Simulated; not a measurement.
Two isomers of C3H5F: A = `C=C(C)F`, B = `FC1CC1`.

Calculated with an electronic-structure code (gas phase, PBE0-D4/def2-TZVP geometries, no zero-point term in ΔE). CCSD(T)/CBS is the MP2 limit (def2-TZVPP, def2-QZVPP) plus CCSD(T) − MP2 in def2-TZVPP, frozen cores. DFT in def2-TZVPP. B3LYP here is the variant with VWN-RPA as its local correlation; programs differ in this.

Problem. Which is lower in electronic energy at CCSD(T)/CBS, and by how much? (An estimate is asked.)

Solution. The calculation gave: A, by 57.4 kJ/mol.

Problem. Give E(B) − E(A) in kJ/mol with r2SCAN-D4, B2PLYP, CCSD(T)/def2-SVP, B3LYP-D4, LDA (SPW92), PBE0-D4, B3LYP. (Best estimate.)

Solution. The calculation gave: r2SCAN-D4 53.7, B2PLYP 59.9, CCSD(T)/def2-SVP 52.0, B3LYP-D4 63.9, LDA (SPW92) 40.9, PBE0-D4 44.1, B3LYP 63.4. None reverses the order clearly.

Problem. Does the order hold for the free energy at 298.15 K (harmonic terms from PBE0-D4)? (An estimate is asked.)

Solution. The calculation gave: Yes: G(B) − G(A) = +63.2 kJ/mol.

Largest T1 diagnostic: 0.011.

Leaving LDA and LC-ωPBE aside and taking each functional with its dispersion term where it has one, the values, not all of them listed here, spread over 30.1 kJ/mol, from PBE-QIDH to BLYP-D4. LDA lies −10.1 kJ/mol from PBE without D4. At CCSD(T), def2-SVP lies −5.4 kJ/mol from the extrapolated value and def2-TZVPP −1.1 kJ/mol.

Wall times of runs on species here (9 atoms): LC-wPBE/def2-TZVPP single point, 1.3 s on 4 threads; PBE0-D4/def2-TZVP vibrational analysis (2 runs), 53 to 61 s each on 2 to 4 threads. The processor was Arm Neoverse V1 (where recorded). Some hosts were shared with other jobs. The program was a development build.
